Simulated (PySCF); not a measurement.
Gas-phase reaction: 4 CH3SiH + C4H8 (1-butene) ⇌ 2 Si(CH3)4 + 2 Si

Energies from PySCF, thermal terms from the rigid-rotor harmonic-oscillator model, ideal gas at 1 bar. S°(298 K) at PBE0/def2-TZVP differs from the NASA 1993 table for C4H8 (1-butene) (-15 J/mol/K); whether the harmonic model or the table's entry is off was not settled. † marks an energy on the PBE0/def2-TZVP geometry and frequencies; other levels use their own. 6-31G* has spherical d functions here. Open shells (unrestricted): Si (multiplicity 3, electronic degeneracy 9); the rest are closed-shell singlets. Spin-orbit splitting is ignored; it lowers the true energy and changes the entropy of Si. B3LYP is the form with VWN-RPA correlation. CH3SiH: computed as isolated molecules; such fragments, hydroxides, amides, oligomers or adducts are transient or little studied in the gas. The harmonic model lacks anharmonicity and excited electronic states, which grow with temperature; levels with a mode under 35 cm⁻¹ are left out. Internal rotation in CH3SiH, C4H8 (1-butene), Si(CH3)4 is treated as a harmonic vibration of one conformer, which makes the entropy rough.

| level | ΔE electronic, kJ | ΔH°(298 K), kJ | ΔS°(298 K), J/K | ΔG°(1600 K), kJ |
|---|---|---|---|---|
| B3LYP/6-31G* | -366 | -316 | -279 | 94 |
| BLYP/def2-TZVP† | -312 | -264 | -287 | 156 |
| M06-2X/def2-TZVP† | -383 | -334 | -287 | 86 |
| PBE/def2-SVP | -368 | -319 | -292 | 111 |
| PBE0/def2-SVP† | -420 | -372 | -287 | 49 |
| r2SCAN/def2-TZVP† | -459 | -411 | -287 | 9 |
| ωB97X-V/def2-TZVP† | -412 | -363 | -287 | 57 |
ΔH° is lowest at r2SCAN/def2-TZVP† and highest at BLYP/def2-TZVP†. No reference value is set beside these.
